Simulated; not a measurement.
Ideal-gas functions of AlH3SSi, SMILES `[AlH]1[SiH2][S]1` at 600 K and 1 bar, from a frequency run at PBE0-D4/def2-TZVP.

Molar mass 90.16 g/mol, point group Cs (symmetry number 1), electronic degeneracy 1, moments of inertia 74.66, 92.637, 161.411 u Å². Harmonic wavenumbers (cm⁻¹, unscaled): 354, 402, 415, 455, 499, 566, 593, 700, 950, 1973, 2208, 2220.

Use S(trans) = R[1.5 ln M + 2.5 ln T − 1.1517]; rotational temperatures θ = 24.2544 K / I; S(rot) = R[ln(√π/σ · √(T³/θAθBθC)) + 1.5]; for each mode x = 1.438777 ν̃/T, S = R[x/(eˣ − 1) − ln(1 − e⁻ˣ)] and H = RT x/(eˣ − 1); 1 cm⁻¹ = 0.0119627 kJ/mol; R = 8.31446 J/(mol·K).

Task: By hand: the entropy, in J/(mol·K).

Result: Translation 179.5. Rotation: θ = 0.3249, 0.2618, 0.1503 K, giving 115.1. Vibration, mode by mode: 9.92, 8.93, 8.69, 7.99, 7.30, 6.38, 6.05, 4.92, 3.06, 0.42, 0.26, 0.26, in all 64.2. Electronic 0.0. Sum 358.8 J/(mol·K).

Task: By hand: H − E and G − E in kJ/mol, counted from the electronic energy.

Result: Zero-point energy ½ × 11335 × 0.0119627 = 67.8; thermal vibration 22.7; translation, rotation and pV give 4 RT = 20.0. H − E = 110.5 kJ/mol, and G − E = 110.5 − 600 × 358.8/1000 = -104.8 kJ/mol.

Vibration gives 18 % of the entropy.

Wall-clock times of runs on this molecule (6 atoms): PBE0-D4/def2-TZVP relaxation, 14 s; PBE0-D4/def2-TZVP vibrational analysis, 59 s. They ran on 2 threads of Arm Neoverse V1. The hosts were shared, and the program was a development build.
